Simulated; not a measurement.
**Chalcopyrite AgInSe2**

These are PBE (plane waves, PAW) values and carry that method's errors.

Numerical settings: plane-wave cutoff 520 eV, 8×8×8 k mesh, Fermi–Dirac smearing 0.01 eV, no spin polarisation, scalar-relativistic PAW data made under PBE.

Cell (relaxed at this level):

```
AgInSe2
1.0
   -3.09712     3.09712     6.03642
    3.09712    -3.09712     6.03642
    3.09712     3.09712    -6.03642
In Ag Se
2 2 4
Cartesian
  3.09712   0.00000   3.01821
  0.00000   0.00000   6.03642
  0.00000   0.00000   0.00000
  0.00000   3.09712   3.01821
  1.54856   1.52499   4.52732
  4.62211   1.54856   1.50911
  1.54856   1.57213  -1.50911
 -1.52499   1.54856   7.54553
```

For chalcopyrite AgInSe2, the bulk modulus is 44.8 GPa.

Note: the bulk modulus is −V dP/dV from two relaxed cells at ±2 % in volume; the relaxation could not lower the start's symmetry, so the cell can be a saddle point above a distorted one; the volume lies 7 % above that of the published cell.

Spin–orbit coupling is not included.

Computed values are for the static lattice.

The program is a first-principles code.
